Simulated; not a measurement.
bcc V, treated with PBE (PAW).

Settings: plane-wave cutoff 500 eV, 14×22×1 k mesh (along the axes of the cell as run), Fermi–Dirac smearing 0.1 eV, scalar-relativistic PAW data made under PBE.

Task: Give the computed surface energy of the (211) face and work function of the (211) face.

Result: 
- surface energy of the (211) face: 2.71 J/m²
- work function of the (211) face: 3.91 eV

The slab of 12 atoms is relaxed and unreconstructed.
